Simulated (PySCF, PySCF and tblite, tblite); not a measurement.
# C₃H₆O₂S: a path driven as rotation about a bond, and NMR exchange

Aim: the barrier and rate of rotation about a bond in C₃H₆O₂S (`CSCOC=O`), and what it does to NMR lines.

Computed with tblite 0.8.0 (tight binding) and PySCF 2.14.0 (DFT, with response routines of our own); each step states its level. Atoms count from 0 throughout.

### Step 1. The molecule as given

12 atoms, charge 0, multiplicity 1; geometry from: force field or distance geometry start.

Bonds of the start (Å): C0–H6 1.09, C0–H7 1.10, C0–H8 1.09, C0–S1 1.81, C2–H10 1.09, C2–H9 1.10, C2–O3 1.45, C4–H11 1.10, C4–O5 1.21, O3–C4 1.36, S1–C2 1.81.

### Step 2. GFN2-xTB relaxation, start minimum

The job: settings as JSON, then the geometry in Å.

```
{"job": {"xc": "GFN2-xTB", "basis": "xTB", "kind": "relax"}, "charge": 0, "multiplicity": 1}
C      1.994300     0.738500     0.053700
S      1.511400    -0.897000    -0.545700
C     -0.190500    -0.934000     0.067100
O     -0.966200     0.122200    -0.542200
C     -2.255300     0.130600    -0.113500
O     -2.772200    -0.622300     0.686700
H      3.040100     0.921000    -0.181200
H      1.860100     0.815200     1.141800
H      1.395800     1.510400    -0.438600
H     -0.631700    -1.903000    -0.202200
H     -0.195700    -0.829200     1.152900
H     -2.788900     0.946800    -0.631000
```

On the command line:

```
> OMP_NUM_THREADS=1 python ens_run.py task.json out
```

This one command runs the whole study; its stages follow in the order run.

The program printed:

```text
step      E/eV     max force
  0    -567.09599    1.991
  1    -567.14414    1.846
  2    -567.16375    0.546
  3    -567.16841    0.196
  4    -567.17118    0.136
  5    -567.17445    0.217
  6    -567.17614    0.142
  7    -567.17736    0.101
  8    -567.17836    0.094
  9    -567.17941    0.107
 10    -567.18019    0.078
 11    -567.18071    0.056
 12    -567.18113    0.067
 13    -567.18167    0.075
 14    -567.18232    0.084
 15    -567.18288    0.058
 16    -567.18321    0.039
 17    -567.18340    0.037
 18    -567.18356    0.036
 19    -567.18372    0.030
 20    -567.18386    0.033
 21    -567.18397    0.033
 22    -567.18406    0.030
 23    -567.18415    0.024
 24    -567.18424    0.029
 25    -567.18433    0.033
 26    -567.18442    0.028
 27    -567.18452    0.029
 28    -567.18460    0.025
 29    -567.18467    0.034
 30    -567.18476    0.037
 31    -567.18487    0.030
 32    -567.18500    0.035
 33    -567.18512    0.029
 34    -567.18522    0.026
 35    -567.18532    0.028
 36    -567.18543    0.037
 37    -567.18553    0.033
 38    -567.18559    0.020
 39    -567.18563    0.017
 40    -567.18568    0.023
 41    -567.18579    0.039
 42    -567.18599    0.058
 43    -567.18633    0.068
 44    -567.18664    0.054
 45    -567.18686    0.035
 46    -567.18702    0.035
 47    -567.18712    0.035
 48    -567.18719    0.029
 49    -567.18725    0.021
 50    -567.18731    0.020
 51    -567.18736    0.022
 52    -567.18741    0.015
 53    -567.18743    0.014
 54    -567.18745    0.015
 55    -567.18748    0.015
 56    -567.18751    0.015
 57    -567.18753    0.010
 58    -567.18754    0.012
 59    -567.18756    0.012
 60    -567.18758    0.015
 61    -567.18760    0.014
 62    -567.18762    0.008
 63    -567.18762    0.009
 64    -567.18763    0.009
 65    -567.18764    0.010
 66    -567.18765    0.010
 67    -567.18766    0.011
 68    -567.18768    0.013
 69    -567.18771    0.025
 70    -567.18778    0.047
 71    -567.18801    0.088
 72    -567.18800    0.330
 73    -567.18867    0.104
 74    -567.18927    0.081
 75    -567.18449    1.012
 76    -567.19035    0.068
 77    -567.19100    0.050
 78    -567.18285    1.133
 79    -567.19170    0.050
 80    -567.19226    0.047
 81    -567.18169    1.301
 82    -567.19292    0.060
 83    -567.19342    0.075
 84    -567.18275    1.348
 85    -567.19417    0.090
 86    -567.19471    0.119
 87    -567.18744    1.235
 88    -567.19570    0.139
 89    -567.19635    0.169
 90    -567.19152    1.140
 91    -567.19766    0.184
 92    -567.19846    0.210
 93    -567.19392    1.184
 94    -567.20023    0.200
 95    -567.20125    0.216
 96    -567.19585    1.270
 97    -567.20345    0.172
 98    -567.20468    0.172
 99    -567.19847    1.358
100    -567.20680    0.110
101    -567.20801    0.149
102    -567.19960    1.251
103    -567.20966    0.138
104    -567.21069    0.143
105    -567.20297    1.319
106    -567.21219    0.086
107    -567.21314    0.116
108    -567.20462    1.294
109    -567.21442    0.099
110    -567.21525    0.111
111    -567.20663    1.328
112    -567.21638    0.079
113    -567.21711    0.098
114    -567.20952    1.207
115    -567.21809    0.083
116    -567.21870    0.091
117    -567.21342    1.074
118    -567.21956    0.073
119    -567.22007    0.094
120    -567.21866    0.684
121    -567.22092    0.103
122    -567.22131    0.118
123    -567.22156    0.412
124    -567.22217    0.125
125    -567.22246    0.108
126    -567.22324    0.177
127    -567.22369    0.038
128    -567.22398    0.037
129    -567.22427    0.028
130    -567.22443    0.045
131    -567.22402    0.261
132    -567.22468    0.093
133    -567.22480    0.086
134    -567.22291    0.508
135    -567.22506    0.093
136    -567.22522    0.084
137    -567.22535    0.231
138    -567.22586    0.038
139    -567.22606    0.030
140    -567.22683    0.044
141    -567.22719    0.047
142    -567.22782    0.100
143    -567.22817    0.116
144    -567.22856    0.100
145    -567.22897    0.067
146    -567.22953    0.049
147    -567.22993    0.066
148    -567.23032    0.054
149    -567.23079    0.067
150    -567.23118    0.063
151    -567.23168    0.057
152    -567.23213    0.117
153    -567.23249    0.063
154    -567.23280    0.036
155    -567.23304    0.029
156    -567.23320    0.031
157    -567.23335    0.045
158    -567.23347    0.048
159    -567.23359    0.038
160    -567.23370    0.024
161    -567.23378    0.027
162    -567.23382    0.025
163    -567.23386    0.017
164    -567.23389    0.018
165    -567.23392    0.018
166    -567.23395    0.019
167    -567.23397    0.015
168    -567.23399    0.008
169    -567.23400    0.008
170    -567.23401    0.007
171    -567.23401    0.006
172    -567.23402    0.005
173    -567.23402    0.004
174    -567.23403    0.004
175    -567.23403    0.003
```

Relaxing gained 0.138 eV and moved the atoms by 0.63 Å on average (rms).

### Step 3. Relaxed scan, rotation

The job: settings as JSON, then the geometry in Å.

```
{"job": {"xc": "GFN2-xTB", "basis": "xTB", "coordinate": [["t", [5, 4, 3, 2], 0.5], ["t", [11, 4, 3, 2], 0.5]], "kind": "drive"}, "charge": 0, "multiplicity": 1}
C      2.008217     0.681336    -0.082535
S      1.157863    -0.841499    -0.588813
C     -0.251077    -0.755085     0.552405
O     -1.110731     0.321621     0.224160
C     -2.246460     0.038090    -0.404725
O     -2.657262    -1.044257    -0.686942
H      2.856061     0.802338    -0.747876
H      2.349213     0.581552     0.944115
H      1.326878     1.520056    -0.186346
H     -0.782991    -1.706352     0.473716
H      0.118968    -0.585218     1.564414
H     -2.767480     0.986732    -0.613817
```

The program printed:

```text
point  coordinate     E/eV
  0    -73.100     -567.19700
  1    -58.500     -567.09980
  2    -43.800     -566.95659
  3    -28.600     -566.80464
  4    -13.200     -566.68355
  5      2.600     -566.64094
  6     18.200     -566.68098
  7     33.600     -566.78235
  8     48.500     -566.89391
  9     63.300     -566.99463
 10     77.900     -567.05669
 11     92.600     -567.07628
```

The highest point is number 5, 12.8 kcal/mol above the first.

### Step 4. Nudged elastic band, leg 1

The job, as its differences from that of step 3:

```diff
@@ -1,2 +1,2 @@
-{"job": {"xc": "GFN2-xTB", "basis": "xTB", "coordinate": [["t", [5, 4, 3, 2], 0.5], ["t", [11, 4, 3, 2], 0.5]], "kind": "drive"}, "charge": 0, "multiplicity": 1}
+{"job": {"xc": "GFN2-xTB", "basis": "xTB", "kind": "neb"}, "charge": 0, "multiplicity": 1}
 C      2.008217     0.681336    -0.082535
```

The program printed:

```text
image   E - E0 / eV
  0       0.0000
  1       0.0943
  2       0.4415
  3       0.5938
  4       0.3501
  5       0.1912
  6       0.1574
```

The highest point is number 3, 13.7 kcal/mol above the first.

### Step 5. Saddle search, leg 1

The job: settings as JSON, then the geometry in Å.

```
{"job": {"xc": "GFN2-xTB", "basis": "xTB", "kind": "saddle"}, "charge": 0, "multiplicity": 1}
C      1.896013     0.777188    -0.115978
S      1.022818    -0.668146    -0.782797
C     -0.224786    -0.868658     0.533256
O     -1.212609     0.129356     0.525326
C     -2.181519     0.045974    -0.431471
O     -3.236670    -0.466163    -0.258074
H      2.651728     1.051806    -0.843812
H      2.364626     0.512209     0.827654
H      1.187145     1.588696     0.016881
H     -0.654650    -1.865763     0.403941
H      0.278170    -0.788164     1.497299
H     -1.890266     0.551666    -1.372225
```

The program printed:

```text
step      E/eV     max force
  0    -566.64023   0.0515
  1    -566.64184   0.0840
  2    -566.64192   0.0480
  3    -566.64206   0.0114
  4    -566.64216   0.0207
  5    -566.64218   0.0024
lowest wavenumbers (cm-1): -253.8 57.9 80.9 132.9 183.5 295.8
```

Point group C1; 1 imaginary mode, 254i cm⁻¹, carried by H11, O5, C4, O3. Steps downhill from it reached both ends.

### Step 6. Shieldings, start: BP86/pcSseg-1

The job: settings as JSON, then the geometry in Å.

```
{"job": {"kind": "nmr", "xc": "BP86", "basis": "pcSseg-1", "pop": false}, "charge": 0, "multiplicity": 1}
C      2.008217     0.681336    -0.082535
S      1.157863    -0.841499    -0.588813
C     -0.251077    -0.755085     0.552405
O     -1.110731     0.321621     0.224160
C     -2.246460     0.038090    -0.404725
O     -2.657262    -1.044257    -0.686942
H      2.856061     0.802338    -0.747876
H      2.349213     0.581552     0.944115
H      1.326878     1.520056    -0.186346
H     -0.782991    -1.706352     0.473716
H      0.118968    -0.585218     1.564414
H     -2.767480     0.986732    -0.613817
```

The program printed:

```text
coarse grid: 10776 points
cycle   1  E = -666.3237451973  dE =  7.800e-01  |g| = 9.470e-01  |ddm| = 3.102e+00
cycle   2  E = -665.4982902044  dE =  8.255e-01  |g| = 2.197e+00  |ddm| = 2.157e+00
cycle   3  E = -666.4333231923  dE = -9.350e-01  |g| = 5.357e-01  |ddm| = 1.843e+00
cycle   4  E = -666.4854495102  dE = -5.213e-02  |g| = 1.703e-01  |ddm| = 4.167e-01
cycle   5  E = -666.4901511873  dE = -4.702e-03  |g| = 4.784e-02  |ddm| = 1.322e-01
cycle   6  E = -666.4906391990  dE = -4.880e-04  |g| = 1.413e-02  |ddm| = 5.330e-02
cycle   7  E = -666.4906821909  dE = -4.299e-05  |g| = 5.540e-03  |ddm| = 1.609e-02
cycle   8  E = -666.4906901074  dE = -7.916e-06  |g| = 9.484e-04  |ddm| = 6.174e-03
final grid: 100024 points
cycle   9  E = -666.5741719635  dE = -2.618e-05  |g| = 1.038e-02  |ddm| = 1.955e-02
cycle  10  E = -666.5741160085  dE =  5.595e-05  |g| = 2.022e-02  |ddm| = 1.625e-02
cycle  11  E = -666.5741893233  dE = -7.331e-05  |g| = 2.853e-03  |ddm| = 1.152e-02
cycle  12  E = -666.5741908386  dE = -1.515e-06  |g| = 8.125e-04  |ddm| = 1.947e-03
cycle  13  E = -666.5741909405  dE = -1.019e-07  |g| = 2.628e-04  |ddm| = 6.582e-04
cycle  14  E = -666.5741909230  dE =  1.749e-08  |g| = 6.096e-05  |ddm| = 2.363e-04
cycle  15  E = -666.5741909240  dE = -9.593e-10  |g| = 1.447e-05  |ddm| = 8.949e-05
converged SCF energy = -666.5741909240

GIAO shielding tensors (ppm)
atom      isotropic    diamagn.    paramagn.     s11        s22        s33       span
  0 C      161.716     251.312     -89.596    142.460    159.820    182.868     40.408
  1 S      441.718    1057.230    -615.511    246.471    410.049    668.636    422.165
  2 C      110.407     250.124    -139.717     61.885    128.214    141.121     79.236
  3 O       97.994     401.180    -303.186    -91.423    157.563    227.843    319.266
  4 C       22.261     246.890    -224.629    -78.485     67.935     77.333    155.818
  5 O      -98.679     401.147    -499.826   -378.526   -219.999    302.487    681.013
  6 H       29.689      29.150       0.539     25.105     26.717     37.244     12.139
  7 H       29.413      30.131      -0.718     24.570     27.371     36.297     11.727
  8 H       28.873      31.410      -2.537     23.153     28.237     35.228     12.075
  9 H       25.129      31.104      -5.976     19.992     25.947     29.448      9.455
 10 H       27.104      31.036      -3.933     21.125     27.556     32.630     11.504
 11 H       23.579      26.867      -3.289     18.923     23.866     27.946      9.023
```

It took 16 s on 1 thread of Arm Neoverse V1, shared host; peak memory 0.57 GiB.

Key values: HOMO -5.75 eV, LUMO -1.29 eV; dipole 3.00 D.

(Part 1 of 2 ends here.)
